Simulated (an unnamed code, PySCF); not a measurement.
System: C$_{2}$H$_{2}$Cl, net charge 0, doublet state. SMILES: C=[C]Cl
Coordinates optimised at B3LYP-D3(BJ)/def2-TZVP (unnamed code):
```
C
C 1 1.3086
H 1 1.0829 2 120.27
H 1 1.0879 3 117.72 2 -180.00
Cl 2 1.6767 1 135.19 3 -180.00
```
Charge 0, spin multiplicity 2.

Wanted: enthalpy of formation at 298 K, in kcal/mol. Conventions: no spin-orbit coupling; UHF or UKS for open shells; dispersion terms only where a functional's name holds one; non-relativistic. Ab initio and DFT rows: single points at B3LYP-D3(BJ) geometries (unnamed code), with unscaled harmonic terms from B3LYP/6-31G* at its own minima, enthalpies of formation by atomisation with measured atoms. A UHF reference is markedly spin-contaminated in at least one set, which strains HF and MP2.

| species | coefficient | E at HF/STO-3G (unnamed code), Eh | E at M06-2X/def2-TZVPD (PySCF), Eh | H(298 K) - E, kcal/mol |
|---|---|---|---|---|
| C=[C]Cl | +1 | -530.43734 | -537.49801 | 21.33 |
| C atom | -2 | -37.19839 | -37.84258 | - |
| Cl atom | -1 | -454.54219 | -460.13314 | - |
| H atom | -2 | -0.46658 | -0.49815 | - |

The atoms take no thermal term, since their enthalpies of formation at 0 K are used: the result is the sum of coefficient times E, plus the molecule's thermal term, plus number times (enthalpy of formation minus H(298) - H(0)) over the atoms. Measured values of the atoms (G2/97 table in ASE), kcal/mol:

```
atom  number  enthalpy of formation of the gas at 0 K  H(298) - H(0) of the element's standard state
----  ------  ---------------------------------------  ---------------------------------------------
C          2                                   169.98                                           0.25
Cl         1                                    28.59                                           1.10
H          2                                    51.63                                           1.01
```

 1 Eh = 627.5095 kcal/mol.

### Question
Work the quantity out at each level.

### Answer

- HF/STO-3G: the sum of coefficient times E is -0.56521 Eh, or -354.67 kcal/mol; the thermal terms add 21.33; the atoms' measured terms add 468.19. Result: 134.8 kcal/mol.
- M06-2X/def2-TZVPD: the sum of coefficient times E is -0.68341 Eh, or -428.85 kcal/mol; the thermal terms add 21.33; the atoms' measured terms add 468.19. Result: 60.7 kcal/mol.
